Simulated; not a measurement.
Cartesian coordinates in Å:
```
F -0.524 2.081 -0.048
C 0.177 0.979 0.423
C 0.763 0.196 -0.751
C -0.053 -1.104 -0.767
O -1.207 -0.845 0.006
C -0.781 -0.011 1.056
H 0.926 1.359 1.122
H 1.831 0.013 -0.632
H 0.618 0.783 -1.659
H -0.374 -1.408 -1.763
H 0.522 -1.928 -0.319
H -0.251 -0.592 1.828
H -1.647 0.475 1.504
```

The species carries charge 0 and has multiplicity 1.

(1) List the PBE0/def2-TZVPP orbital energies in eV. (An estimate is asked.)

Answers

(1) The calculation gave: Occupied: -673.48, -522.87, -280.38, -279.52, -279.50, -278.41, -33.30, -29.48, -22.16, -20.98, -17.27, -17.03, -14.81, -14.60, -13.51, -13.08, -12.31, -12.03, -11.09, -10.39, -9.85, -9.54, -9.24, -7.56. Lowest empty: 1.14, 1.77, 2.35, 2.43, 2.76, 3.04, 3.28, 3.45.
